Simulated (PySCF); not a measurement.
Gas-phase reaction: 2 AlF₃.NH₃ + 3 NH₂ ⇌ 2 AlH₃.NH₃ + 3 F₂ + 3 N

Computed with PySCF and rigid-rotor harmonic-oscillator thermochemistry at 1 bar. † marks an energy on the PBE0/def2-TZVP geometry and frequencies; other levels use their own. MP2 and CCSD(T) freeze the core. 6-31G* has spherical d functions here. Open shells (unrestricted): NH₂ (multiplicity 2), N (multiplicity 4); the rest are closed-shell singlets. B3LYP is the form with VWN-RPA correlation. Adducts (AlF₃.NH₃, AlH₃.NH₃) have no counterpoise correction, and HF, PBE, BLYP, B3LYP and PBE0 lack dispersion. AlF₃.NH₃, AlH₃.NH₃: computed as isolated molecules; such fragments, hydroxides, amides, oligomers or adducts are transient or little studied in the gas. MP2 isn't extrapolated to the basis-set limit. CCSD(T) isn't extrapolated to the basis-set limit. Warning, point group unlike the PBE0 one: AlF₃.NH₃ (PBE/def2-SVP).

```json
[
 {"level": "B3LYP/def2-TZVP†", "ΔH°(298 K), kJ": "…"},
 {"level": "BLYP/def2-TZVP†", "ΔH°(298 K), kJ": "3538"},
 {"level": "CCSD(T)/def2-SVP†", "ΔH°(298 K), kJ": "…"},
 {"level": "HF/6-31G*", "ΔH°(298 K), kJ": "3078"},
 {"level": "MP2/def2-TZVPP†", "ΔH°(298 K), kJ": "3677"},
 {"level": "PBE/def2-SVP", "ΔH°(298 K), kJ": "…"}
]
```

Problem. What belongs in the gaps?

Solution. 
- B3LYP/def2-TZVP†, ΔH°(298 K), kJ: 3592
- CCSD(T)/def2-SVP†, ΔH°(298 K), kJ: 3360
- PBE/def2-SVP, ΔH°(298 K), kJ: 3473
